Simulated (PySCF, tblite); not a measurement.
# C₄H₁₁N: protonation, part 2 of 2

tblite 0.8.0 and PySCF 2.14.0. Atoms count from 0. Earlier steps stand in the parts before.

## 11. Single point (C₄H₁₂N+): wB97X-D3(BJ)/def2-TZVP

Geometry: PBE0-D3(BJ)/def2-SVP.

What the job is given:

```
{"job": {"kind": "sp", "xc": "wB97X", "basis": "def2-TZVP", "d3": "d3bj", "grid": 2}, "charge": 1, "multiplicity": 1}
C      0.017979     1.170265    -0.848103
C     -0.038011    -0.044119     0.066150
C     -0.359096    -1.322303    -0.692989
C      1.213278    -0.180500     0.919956
N     -1.201976     0.192195     1.033500
H      0.840584     1.042993    -1.565392
H      0.213165     2.098752    -0.288341
H     -0.908711     1.290142    -1.431455
H     -0.440504    -2.191522    -0.021230
H      0.453394    -1.532987    -1.402131
H     -1.288161    -1.231778    -1.277924
H      1.152457    -1.039501     1.606944
H      1.416294     0.732078     1.502464
H      2.078913    -0.348304     0.264240
H     -1.077393     1.065524     1.560926
H     -2.096756     0.257002     0.531902
H     -1.282357    -0.573349     1.714612
```

What it wrote:

```text
coarse grid: 12848 points
cycle   1  E = -214.3480013121  dE =  8.079e-01  |g| = 3.981e-01  |ddm| = 2.581e+00
cycle   2  E = -214.3791121242  dE = -3.111e-02  |g| = 2.941e-01  |ddm| = 7.164e-01
cycle   3  E = -214.3966125489  dE = -1.750e-02  |g| = 4.475e-02  |ddm| = 1.813e-01
cycle   4  E = -214.3970717656  dE = -4.592e-04  |g| = 1.036e-02  |ddm| = 6.228e-02
cycle   5  E = -214.3970957768  dE = -2.401e-05  |g| = 3.996e-03  |ddm| = 1.586e-02
cycle   6  E = -214.3970990083  dE = -3.231e-06  |g| = 6.717e-04  |ddm| = 4.752e-03
final grid: 120288 points
cycle   7  E = -214.3781506956  dE = -6.680e-05  |g| = 3.340e-03  |ddm| = 4.943e-02
cycle   8  E = -214.3781525783  dE = -1.883e-06  |g| = 2.099e-03  |ddm| = 7.822e-03
cycle   9  E = -214.3781534780  dE = -8.997e-07  |g| = 3.285e-04  |ddm| = 1.797e-03
cycle  10  E = -214.3781535088  dE = -3.079e-08  |g| = 1.328e-04  |ddm| = 9.970e-04
cycle  11  E = -214.3781535126  dE = -3.841e-09  |g| = 2.519e-05  |ddm| = 1.352e-04
converged SCF energy = -214.3781535126
```

Wall time 14 s (1 thread of AMD EPYC 7R43, shared host); peak memory 0.76 GiB.

## 12. Single point (C4H11N): wB97X-D3(BJ)/def2-TZVP in acetonitrile

Geometry: PBE0-D3(BJ)/def2-SVP.

What the job is given:

```
{"job": {"kind": "sp", "xc": "wB97X", "basis": "def2-TZVP", "d3": "d3bj", "grid": 2, "solvent": "acetonitrile"}, "charge": 0, "multiplicity": 1}
C      0.036577     1.165522    -0.864152
C     -0.087551    -0.022007     0.099869
C     -0.355082    -1.301669    -0.689889
C      1.201603    -0.169605     0.905757
N     -1.184625     0.144622     1.051876
H      0.863819     1.032509    -1.579822
H      0.219429     2.100040    -0.308901
H     -0.892023     1.293585    -1.444140
H     -0.455640    -2.156392    -0.005176
H      0.458809    -1.509481    -1.400824
H     -1.290745    -1.217259    -1.266927
H      1.118533    -1.013989     1.605448
H      1.400858     0.740819     1.494780
H      2.066854    -0.337481     0.246775
H     -1.049994     1.003981     1.583873
H     -2.062335     0.263969     0.546848
```

What it wrote:

```text
final grid: 114920 points
cycle   1  E = -214.0121602817  dE = -7.580e-04  |g| = 1.582e-02  |ddm| = 1.593e-01
cycle   2  E = -214.0122429332  dE = -8.265e-05  |g| = 1.101e-02  |ddm| = 4.561e-02
cycle   3  E = -214.0122706029  dE = -2.767e-05  |g| = 2.970e-03  |ddm| = 1.127e-02
cycle   4  E = -214.0122761798  dE = -5.577e-06  |g| = 8.960e-04  |ddm| = 1.259e-02
cycle   5  E = -214.0122766866  dE = -5.068e-07  |g| = 2.735e-04  |ddm| = 3.718e-03
cycle   6  E = -214.0122767194  dE = -3.283e-08  |g| = 7.644e-05  |ddm| = 6.933e-04
cycle   7  E = -214.0122767249  dE = -5.462e-09  |g| = 1.455e-05  |ddm| = 4.222e-04
converged SCF energy = -214.0122767249
```

Run time: 13 s. Hardware: 1 thread of AMD EPYC 7R43, shared host; peak memory 0.9 GiB.

## 13. Single point (C4H12N+): wB97X-D3(BJ)/def2-TZVP in acetonitrile

Geometry: PBE0-D3(BJ)/def2-SVP.

What the job is given:

```
{"job": {"kind": "sp", "xc": "wB97X", "basis": "def2-TZVP", "d3": "d3bj", "grid": 2, "solvent": "acetonitrile"}, "charge": 1, "multiplicity": 1}
C      0.017979     1.170265    -0.848103
C     -0.038011    -0.044119     0.066150
C     -0.359096    -1.322303    -0.692989
C      1.213278    -0.180500     0.919956
N     -1.201976     0.192195     1.033500
H      0.840584     1.042993    -1.565392
H      0.213165     2.098752    -0.288341
H     -0.908711     1.290142    -1.431455
H     -0.440504    -2.191522    -0.021230
H      0.453394    -1.532987    -1.402131
H     -1.288161    -1.231778    -1.277924
H      1.152457    -1.039501     1.606944
H      1.416294     0.732078     1.502464
H      2.078913    -0.348304     0.264240
H     -1.077393     1.065524     1.560926
H     -2.096756     0.257002     0.531902
H     -1.282357    -0.573349     1.714612
```

What it wrote:

```text
final grid: 120288 points
cycle   1  E = -214.4810659429  dE = -2.778e-03  |g| = 2.510e-02  |ddm| = 3.506e-01
cycle   2  E = -214.4812952680  dE = -2.293e-04  |g| = 1.480e-02  |ddm| = 9.183e-02
cycle   3  E = -214.4813508326  dE = -5.556e-05  |g| = 4.564e-03  |ddm| = 1.932e-02
cycle   4  E = -214.4813605818  dE = -9.749e-06  |g| = 8.662e-04  |ddm| = 1.691e-02
cycle   5  E = -214.4813608914  dE = -3.095e-07  |g| = 3.335e-04  |ddm| = 2.642e-03
cycle   6  E = -214.4813609170  dE = -2.567e-08  |g| = 7.159e-05  |ddm| = 4.145e-04
cycle   7  E = -214.4813609193  dE = -2.224e-09  |g| = 1.344e-05  |ddm| = 2.826e-04
converged SCF energy = -214.4813609193
```

It took 15 s on 1 thread of AMD EPYC 7R43, shared host; peak memory 0.94 GiB.

## 14. Protonation: wB97X-D3(BJ)/def2-TZVP

This step combines the energies above: geometries from PBE0-D3(BJ)/def2-SVP, zero-point and thermal terms from PBE0-D3(BJ)/def2-SVP.

What the job is given:

```
{"job": {"kind": "pa", "geom": {"xc": "PBE0", "basis": "def2-SVP", "d3": "d3bj", "grid": 1}, "hess": 1, "level": {"xc": "wB97X", "basis": "def2-TZVP", "d3": "d3bj", "solvents": ["acetonitrile"]}}, "charge": 0, "multiplicity": 1}
C      0.036577     1.165522    -0.864152
C     -0.087551    -0.022007     0.099869
C     -0.355082    -1.301669    -0.689889
C      1.201603    -0.169605     0.905757
N     -1.184625     0.144622     1.051876
H      0.863819     1.032509    -1.579822
H      0.219429     2.100040    -0.308901
H     -0.892023     1.293585    -1.444140
H     -0.455640    -2.156392    -0.005176
H      0.458809    -1.509481    -1.400824
H     -1.290745    -1.217259    -1.266927
H      1.118533    -1.013989     1.605448
H      1.400858     0.740819     1.494780
H      2.066854    -0.337481     0.246775
H     -1.049994     1.003981     1.583873
H     -2.062335     0.263969     0.546848
```

Output (the driver's rows laid out field by field):

```text
protonation site by site, wB97X-D3(BJ)/def2-TZVP // PBE0-D3(BJ)/def2-SVP

row 1
  formula                 C4H12N
  charge                  1
  multiplicity            1
  smiles                  CC(C)(C)[NH3+]
  kept                    yes
  pieces                  1
  point_group             C3
  atom                    4
  element                 N
  electronic              978.75
  enthalpy                946.31
  free_energy             912.07
  solution                acetonitrile 1164.9
  share_gas               1.0
  share_solution          acetonitrile 1.0
```

It took 13 min on 1 thread of AMD EPYC 7R43, shared host; peak memory 0.94 GiB.

Energy given off on adding a proton (kJ/mol, gas phase, 298 K for the thermal columns):

```tsv
site	product	electronic	enthalpy	free energy
N4	CC(C)(C)[NH3+]	978.8	946.3	912.1
```

Free energies in a continuum (kJ/mol, same sign; the bare proton is left unsolvated, so these are no solution acidities or basicities): acetonitrile: N4 1164.9.

## 15. Results

What follows sums up all 2 parts.

```
                                          quantity                 value
         strongest single infrared mode (GFN2-xTB)   921 cm⁻¹, 97 km/mol
                      zero-point energy (GFN2-xTB)         91.8 kcal/mol
                                       point group                    Cs
              rotational constants (main isotopes)  4.62, 4.60, 4.50 GHz
proton affinity (−ΔH), N4 (wB97X-D3(BJ)/def2-TZVP)          946.3 kJ/mol
```

What this shows: No mode is imaginary among the 42: a minimum at this level. The strongest single mode, at 921 cm⁻¹, has its largest shares on N4, H14 and H15 (the list is cut at 3 atoms). GFN2-xTB is a fitted tight-binding method: band positions and strengths are rough. Its intensities can rank the bands wrongly. Over 3 steps the energy fell by 0.037 eV; of the close pairs, C0–H5 changed most, 1.087 to 1.102 Å (PBE0/def2-SVP). The proton affinity (−ΔH) at N4 is 946.3 kJ/mol at wB97X-D3(BJ)/def2-TZVP; zero-point and thermal terms move it by -32.5 kJ/mol from the electronic value.
